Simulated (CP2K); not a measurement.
# B2H2O (SMILES B1BO1): PM3

Aim: the vertical ionisation energy of B2H2O at PM3, from 2 runs. 

The results are computed with CP2K 2026.2.

4 further runs of the same task are left out: 1 that didn't finish, 3 set aside as unsound or not needed.

**1. Starting point**

B2H2O: 5 atoms, total charge 0, spin state singlet. As SMILES, `B1BO1`. Geometry: relaxed at GFN2-xTB.

Bond lengths: B1–B2 1.534 Å, B1–O3 1.374 Å, B2–O3 1.375 Å, B1–H4 1.158 Å, B2–H5 1.158 Å. Angles: B1–B2–O3 56.1°, B2–B1–O3 56.1°, B1–O3–B2 67.8°, B1–B2–H5 176.0°, O3–B2–H5 127.9°, B2–B1–H4 175.9°, O3–B1–H4 128.0°.

**2. Energy and gradient at PM3**

Input file molecule.pdb:

```
HETATM    1 B    MOL A   1      -0.693  -0.142  -0.355  1.00  0.00           B
HETATM    2 B    MOL A   1       0.610   0.475   0.168  1.00  0.00           B
HETATM    3 O    MOL A   1       0.198  -0.805   0.454  1.00  0.00           O
HETATM    4 H    MOL A   1      -1.692  -0.536  -0.788  1.00  0.00           H
HETATM    5 H    MOL A   1       1.575   1.008   0.522  1.00  0.00           H
END
```

Input file qs.inp:

```
&GLOBAL
    PROJECT qs
    RUN_TYPE ENERGY_FORCE
    PRINT_LEVEL MEDIUM
&END GLOBAL

&FORCE_EVAL
    METHOD QS
    &DFT
        &QS
            METHOD PM3
            EPS_DEFAULT 1.0E-10
            &SE
                &COULOMB
                    CUTOFF [angstrom] 50
                    RC_RANGE [angstrom] 0
                &END COULOMB
                &EXCHANGE
                    CUTOFF [angstrom] 50
                    RC_RANGE [angstrom] 0
                &END EXCHANGE
            &END SE
        &END QS
        &POISSON
            PERIODIC NONE
            POISSON_SOLVER ANALYTIC
        &END POISSON
        &SCF
            SCF_GUESS ATOMIC
            EPS_SCF 1.0E-06
            MAX_SCF 80
            &DIAGONALIZATION
                ALGORITHM STANDARD
            &END DIAGONALIZATION
            &MIXING
                METHOD DIRECT_P_MIXING
                ALPHA 0.4
            &END MIXING
        &END SCF
        # extra output
        &PRINT
            &MOMENTS
                PERIODIC F
                REFERENCE COM
                MAX_MOMENT 1
            &END MOMENTS
            &MO ON
                ENERGIES T
                OCCUPATION_NUMBERS T
                NDIGITS 6
                &EACH
                    QS_SCF 0
                &END EACH
                ADD_LAST NUMERIC
            &END MO
            &HIRSHFELD OFF
            &END HIRSHFELD
        &END PRINT
    &END DFT
    # structure
    &SUBSYS
        &CELL
            ABC 19.3 17.8 17.3
            PERIODIC NONE
        &END CELL
        &TOPOLOGY
            COORD_FILE_NAME molecule.pdb
            COORD_FILE_FORMAT PDB
            CONN_FILE_FORMAT OFF
            &CENTER_COORDINATES
            &END CENTER_COORDINATES
        &END TOPOLOGY
    &END SUBSYS
    &PRINT
        &FORCES ON
        &END FORCES
    &END PRINT
&END FORCE_EVAL
```

Launch:

```
$ OMP_NUM_THREADS=1 cp2k.psmp -i qs.inp > qs.out 2>&1
```

Log:

```text
CP2K| version string:                                       CP2K version 2026.2
[...]
 GLOBAL| Method name                                                        CP2K
[...]
 GLOBAL| Run type                                                   ENERGY_FORCE
[...]
                             - Atoms:                                          5
[...]
                             - Spherical basis functions:                     14
[...]
 Number of electrons:                                                         14
[...]
     1 P_Mix/Diag. 0.40E+00    0.0     0.64683823       -12.9457264237 -1.29E+01
[...]
    15 DIIS/Diag.  0.36E-06    0.0     0.00000086       -16.2028282932 -2.82E-11
  *** SCF run converged in    15 steps ***
  Core-core repulsion energy [eV]:                            508.03641781120479
  Core Hamiltonian energy [eV]:                              -700.93227069875604
  Two-electron integral energy [eV]:                         -496.01105472285531
  Electronic energy [eV]:                                    -948.93779806018370
  Total energy [eV]:                                         -440.90138024897897
  Atomic reference energy [eV]:                               438.57896669802489
  Heat of formation [kcal/mol]:                               -53.55613302046988
[...]
 SE_DIPOLE| Moment [Debye]          0.22457927      -0.90703207       0.51074701
 SE_DIPOLE| Derivative [a.u.]       0.00000000       0.00000000       0.00000000
 ENERGY| Total FORCE_EVAL ( QS ) energy [hartree]            -16.202828293232763
 FORCES| Atomic forces [hartree/bohr]
 FORCES|   Atom     x               y               z               |f|
 FORCES|      1  5.69795564E-03 -2.16487152E-02  1.24581639E-02   2.56191221E-02
 FORCES|      2  4.98810711E-03 -2.23009734E-02  1.22092436E-02   2.59090767E-02
 FORCES|      3 -7.11909901E-03  2.93807937E-02 -1.64770896E-02   3.44297413E-02
 FORCES|      4 -1.32164061E-02  1.85510508E-03 -8.68772458E-03   1.59245522E-02
 FORCES|      5  9.64944240E-03  1.27137899E-02  4.97406669E-04   1.59687070E-02
 FORCES| Sum    -1.11022302E-16  6.24500451E-17  2.49800181E-16
 FORCES| Total atomic force                                       2.80403441E-16
[...]
```

It took 0.2 s on 1 thread of Arm Neoverse V2, shared host.

**3. The doublet cation, same level**

molecule.pdb is that of step 2.

Input file job.inp:

```
&GLOBAL
  PROJECT job
  RUN_TYPE ENERGY_FORCE
  PRINT_LEVEL MEDIUM
&END GLOBAL

&FORCE_EVAL
  METHOD QS
  &DFT
    CHARGE 1
    MULTIPLICITY 2
    UKS T
    &QS
      METHOD PM3
      EPS_DEFAULT 1.0E-10
      &SE
        &COULOMB
          CUTOFF [angstrom] 50
          RC_RANGE [angstrom] 0
        &END COULOMB
        &EXCHANGE
          CUTOFF [angstrom] 50
          RC_RANGE [angstrom] 0
        &END EXCHANGE
      &END SE
    &END QS
    &POISSON
      PERIODIC NONE
      POISSON_SOLVER ANALYTIC
    &END POISSON
    &SCF
      SCF_GUESS ATOMIC
      EPS_SCF 1.0E-06
      MAX_SCF 100
      ADDED_MOS 2
      &DIAGONALIZATION
        ALGORITHM STANDARD
      &END DIAGONALIZATION
      &MIXING
        METHOD DIRECT_P_MIXING
        ALPHA 0.4
      &END MIXING
    &END SCF
    &PRINT
      &MOMENTS
        PERIODIC F
        REFERENCE COM
        MAX_MOMENT 1
      &END MOMENTS
      &MO ON
        ENERGIES T
        OCCUPATION_NUMBERS T
        NDIGITS 6
        &EACH
          QS_SCF 0
        &END EACH
        ADD_LAST NUMERIC
      &END MO
      &HIRSHFELD OFF
      &END HIRSHFELD
    &END PRINT
  &END DFT
  &SUBSYS
    &CELL
      ABC 19.3 17.8 17.3
      PERIODIC NONE
    &END CELL
    &TOPOLOGY
      COORD_FILE_NAME molecule.pdb
      COORD_FILE_FORMAT PDB
      CONN_FILE_FORMAT OFF
      &CENTER_COORDINATES
      &END CENTER_COORDINATES
    &END TOPOLOGY
  &END SUBSYS
  &PRINT
    &FORCES ON
    &END FORCES
  &END PRINT
&END FORCE_EVAL
```

Launch:

```
$ OMP_NUM_THREADS=1 cp2k.psmp -i job.inp > job.out 2>&1
```

Log:

```text
CP2K| version string:                                       CP2K version 2026.2
[...]
 GLOBAL| Method name                                                        CP2K
[...]
 GLOBAL| Run type                                                   ENERGY_FORCE
[...]
                             - Atoms:                                          5
[...]
                             - Spherical basis functions:                     14
[...]
 Number of electrons:                                                          7
[...]
     1 P_Mix/Diag. 0.40E+00    0.0     0.35706432       -12.5503778774 -1.26E+01
[...]
    15 DIIS/Diag.  0.47E-06    0.0     0.00000082       -15.8253918336 -7.13E-11
  *** SCF run converged in    15 steps ***
  Core-core repulsion energy [eV]:                            508.03641781120479
  Core Hamiltonian energy [eV]:                              -678.07908716354382
  Two-electron integral energy [eV]:                         -521.17628502520847
  Electronic energy [eV]:                                    -938.66722967614794
  Total energy [eV]:                                         -430.63081186494327
  Atomic reference energy [eV]:                               438.57896669802489
  Heat of formation [kcal/mol]:                               183.28881922555709
[...]
 SE_DIPOLE| Moment [Debye]          0.80435311      -3.26129189       1.83727289
 SE_DIPOLE| Derivative [a.u.]       0.00000000       0.00000000       0.00000000
 ENERGY| Total FORCE_EVAL ( QS ) energy [hartree]            -15.825391833623089
 FORCES| Atomic forces [hartree/bohr]
 FORCES|   Atom     x               y               z               |f|
 FORCES|      1 -6.06955286E-02 -7.19408602E-02 -6.36034456E-03   9.43392206E-02
 FORCES|      2  7.97499426E-02 -5.46000765E-03  4.99536683E-02   9.42615193E-02
 FORCES|      3 -1.30962234E-02  5.31853067E-02 -2.99537426E-02   6.24292768E-02
 FORCES|      4 -1.54228241E-02  6.22744479E-03 -1.18232680E-02   2.04067204E-02
 FORCES|      5  9.46463341E-03  1.79881164E-02 -1.81631321E-03   2.04071216E-02
 FORCES| Sum     1.38777878E-16 -2.08166817E-16 -1.80411242E-16
 FORCES| Total atomic force                                       3.08449249E-16
[...]
```

Run time: 0.2 s. Hardware: 1 thread of Arm Neoverse V2, shared host.

**4. Results**

Level: PM3.

| quantity | value |
| --- | --- |
| singlet B2H2O: total energy | -16.20283 Eh |
| singlet B2H2O: dipole moment | 1.06 D |
| singlet B2H2O: HOMO energy | -10.57 eV |
| singlet B2H2O: heat of formation at this unrelaxed shape | -53.6 kcal/mol |
| singlet B2H2O: largest force on an atom | 1.770 eV/Å |
| doublet cation: total energy | -15.82539 Eh |
| doublet cation: HOMO energy (highest over α and β) | -16.95 eV |
| doublet cation: LUMO energy (lowest over α and β) | -9.96 eV |
| doublet cation: heat of formation at this unrelaxed shape | 183.3 kcal/mol |
| doublet cation: largest force on an atom | 4.851 eV/Å |
| vertical ionisation energy (to the doublet cation) | 10.271 eV |

What this shows: Removing an electron at fixed nuclei costs 10.27 eV (991 kJ/mol). The largest force (singlet B2H2O) is 1.77 eV/Å: the shape isn't a stationary point for this species at this level.
